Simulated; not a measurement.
Input (PBE/def2-TZVPD):

Input:
```yaml
crystal:
  periodic: [false, false, false]
  atoms:
    - {symbol: O, position_ang: [1.08859699, 0.24944285, -0.42728356]}
    - {symbol: C, position_ang: [0.04658452, 0.36233721, 0.22026559]}
    - {symbol: H, position_ang: [-0.09897970, 1.22977934, 0.88845632]}
    - {symbol: C, position_ang: [-1.01080777, -0.58309006, 0.15832965]}
    - {symbol: H, position_ang: [-1.91279587, -0.45200395, 0.74149328]}
    - {symbol: H, position_ang: [-0.91166091, -1.44880109, -0.48325255]}
basis:
  gaussian:
    orbitals: def2-TZVPD
hamiltonian:
  xc: {name: PBE}
magnetization: {spin_polarized: true, initial_magnetization: 1}
output: {forces: true}
```

Output:

```
Functional definition: PBE
integrals: 0.03 GiB planned
685 factors; their error is unknown
mean field: 0.47 GiB planned
mean field evaluation 1: about -4158.8687 eV, gradient 3.7e1 eV
mean field evaluation 2: about -4137.2218 eV, gradient 7.6e1 eV
mean field evaluation 4: about -4164.7153 eV, gradient 3.1e0 eV
mean field evaluation 8: about -4164.7843 eV, gradient 6.8e-2 eV
mean field evaluation 16: about -4164.7542 eV, gradient 7.1e-5 eV
mean field evaluation 32: about -4161.8143 eV, gradient 1.9e1 eV
mean field -4164.75423538 eV, -153.0518951785 hartree, gradient 1.2e-5 eV, S^2 0.758298; 5 other end points of the search recorded, 0 dependent functions left out
the calculation of the forces begins
reference -4164.75428130 eV, -153.0518968658 hartree; 12, 11 occupied and 129, 130 virtual orbitals, 685 factors
Total energy: -4164.75428130 eV, -153.0518968658 hartree
Atom 0 at     1.088597     0.249443    -0.427284 Å, force     0.630734    -0.055561    -0.383298 eV/Å
Atom 1 at     0.046585     0.362337     0.220266 Å, force    -0.295919    -0.020531     0.148221 eV/Å
Atom 2 at    -0.098980     1.229779     0.888456 Å, force    -0.068076     0.281712     0.228401 eV/Å
Atom 3 at    -1.010808    -0.583090     0.158330 Å, force    -0.022929     0.013478     0.021707 eV/Å
Atom 4 at    -1.912796    -0.452004     0.741493 Å, force    -0.272563     0.035451     0.173398 eV/Å
Atom 5 at    -0.911661    -1.448801    -0.483253 Å, force     0.028753    -0.254549    -0.188428 eV/Å
Dipole moment:    -0.543449    -0.087400     0.238493 e Å
```

It need not be the lowest isomer of its formula.
